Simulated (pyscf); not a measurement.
One four-centre exchange on the singlet surface with elements of a group swapped. ωB97M-D3(BJ)/def2-TZVP, kcal/mol, from the separated reactants. Single points on ωB97X-D3(BJ)/def2-SVP structures (PySCF, gas phase).

```json
[
 {"step": "Cl–Ti(Cl)(Cl)–SeH + H₂ -> H₂Se + Cl–TiH(Cl)–Cl", "barrier": "28.8", "reaction energy": "+22.5", "imaginary mode (i cm⁻¹)": "693"},
 {"step": "HS–Ti(Cl)(Cl)–Cl + H₂ -> H₂S + Cl–TiH(Cl)–Cl", "barrier": "(withheld)", "reaction energy": "(withheld)", "imaginary mode (i cm⁻¹)": "859"},
 {"step": "HS–Hf(Cl)(Cl)–Cl + H₂ → H₂S + Cl–HfH(Cl)–Cl", "barrier": "28.3", "reaction energy": "+26.3", "imaginary mode (i cm⁻¹)": "842"}
]
```

Question: Fill in the missing entries.

Answer: 
- HS–Ti(Cl)(Cl)–Cl + H₂ -> H₂S + Cl–TiH(Cl)–Cl, barrier: 29.4
- HS–Ti(Cl)(Cl)–Cl + H₂ -> H₂S + Cl–TiH(Cl)–Cl, reaction energy: +21.7

Row 1: On the product side the descent ends in an adduct with a Se–Ti contact, 13.7 kcal/mol under the separated species and 12.3 kcal/mol under the saddle at ωB97X-D3(BJ)/def2-TZVP. Row 2: On the product side the descent ends in an adduct with a S–Ti contact, 12.7 kcal/mol under the separated species and 14.5 kcal/mol under the saddle at ωB97X-D3(BJ)/def2-TZVP. Row 3: On the product side the descent ends in an adduct with a Hf–S contact, 16.4 kcal/mol under the separated species and 11.5 kcal/mol under the saddle at ωB97X-D3(BJ)/def2-TZVP. Each row is the saddle that its search found. Elements up to Kr have no core potential and no relativistic terms here. Elements past Kr carry the def2 core potentials, without spin-orbit coupling.
